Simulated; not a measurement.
Structure relaxation of BaB

Computed with DFT PBE, scalar-relativistic, plane waves, PAW. Cutoff 420 eV, Γ-centred k mesh, Gaussian smearing, no spin polarisation in the final step.

BaB was placed on the rock salt structure type (Fm-3m, No. 225), with Ba in place of Na, B in place of Cl, at a guessed volume.

```yaml
crystal:
  lattice:
    - [0.00000, 2.81934, 2.81934]
    - [2.81934, 0.00000, 2.81934]
    - [2.81934, 2.81934, 0.00000]
  atoms:
    - { symbol: Ba, position: [0.00000, 0.00000, 0.00000] }
    - { symbol: B, position: [0.50000, 0.50000, 0.50000] }
```

Cell and atoms relax at zero pressure; the relaxation can't lower the symmetry of the start. After a coarse first stage the cell is made exact in the group found at 0.06 Å.

Energies over the elements count from the elements' standard structures at the same level, with no empirical corrections.

Question: Which crystal results?

Answer: It keeps Fm-3m (No. 225). The result has the rock salt structure. Conventional cell: a = 6.173 Å. Ba has 6 B at 3.09 Å; B has 6 Ba at 3.09 Å.

Space group Fm-3m (No. 225). a = 6.173 Å, b = 6.173 Å, c = 6.173 Å, α = 90.00°, β = 90.00°, γ = 90.00°
```tsv
atom	site	symmetry	x	y	z
Ba	4a	m-3m	0.0000	0.0000	0.0000
B	4b	m-3m	0.5000	0.0000	0.0000
```

Question: What are its volume, energy, density and gap?

Answer: The volume per atom is 29.40 Å³, the density is 4.18 g/cm³ and the energy over the elements is 1.29 eV/atom. The gap on the 16×16×16 mesh is 0 eV (a metal).

The final run used a 16×16×16 mesh on its 2-atom cell and 0.10 eV smearing. For metals, differences of a few meV/atom aren't resolved. A structure relaxed within its symmetry needn't be a true minimum. The steps took about 18 core-seconds in all.

Cost: 3 runs of about 0.31 core-minutes in all, on Intel Xeon Platinum 8488C (Sapphire Rapids) (shared hosts).